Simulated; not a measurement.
Lattice constant a (Å) of solids drawn from the class of intermetallic compounds, at two levels: PBE (PAW), and PBE0 (PAW).

| solid | PBE | PBE0 |
|---|---|---|
| antifluorite Mg2Sn | 6.816 | 6.762 |
| fluorite AuAl2 | 6.061 | 6.012 |
| CsCl-type PdIn | 3.306 | ? |
| L1₂ (Cu3Au-type) Ni3Al | 3.567 | 3.540 |
| antifluorite Mg2Ge | 6.422 | 6.377 |
| L1₂ (Cu3Au-type) Al3Sc | 4.106 | 4.087 |
| L1₂ (Cu3Au-type) Ni3Fe | 3.544 | ? |
| fluorite PtAl2 | 5.946 | 5.905 |

Task: Estimate the withheld PBE0 values from the other rows.

Result: One way: carry over the typical ratio. The ratios PBE0 / PBE of the other rows, in order: 0.9919, 0.9921, 0.9924, 0.9930, 0.9931, 0.9954; median 0.99270. CsCl-type PdIn: 3.306 × 0.99270 = 3.282 Å; the run gives 3.268 Å. L1₂ (Cu3Au-type) Ni3Fe: 3.544 × 0.99270 = 3.518 Å; the run gives 3.558 Å. The ratios spread from 0.9919 to 0.9954, so such an estimate is rough. CsCl-type PdIn lies outside that spread. L1₂ (Cu3Au-type) Ni3Fe lies outside that spread.

Over all 8 rows PBE0 is the larger in 1.

The program's runs of these crystals have no spin polarisation, but for L1₂ (Cu3Au-type) Ni3Al, L1₂ (Cu3Au-type) Ni3Fe. Meta-GGA and hybrid levels favour moments, which can bear on CsCl-type PdIn, L1₂ (Cu3Au-type) Ni3Al, L1₂ (Cu3Au-type) Al3Sc, L1₂ (Cu3Au-type) Ni3Fe, fluorite PtAl2.

Density-functional runs with spin start from parallel moments for L1₂ (Cu3Au-type) Ni3Al, parallel moments for L1₂ (Cu3Au-type) Ni3Fe.

Spin–orbit coupling is left out, also for the solids with elements from indium on (antifluorite Mg2Sn, fluorite AuAl2, CsCl-type PdIn, fluorite PtAl2); its size isn't shown.

Caveats: the gap of the solid is closed in this run (PBE: antifluorite Mg2Sn). The program's density-functional and Hartree–Fock values are scalar-relativistic unless marked +SOC, with PAW data made under PBE.
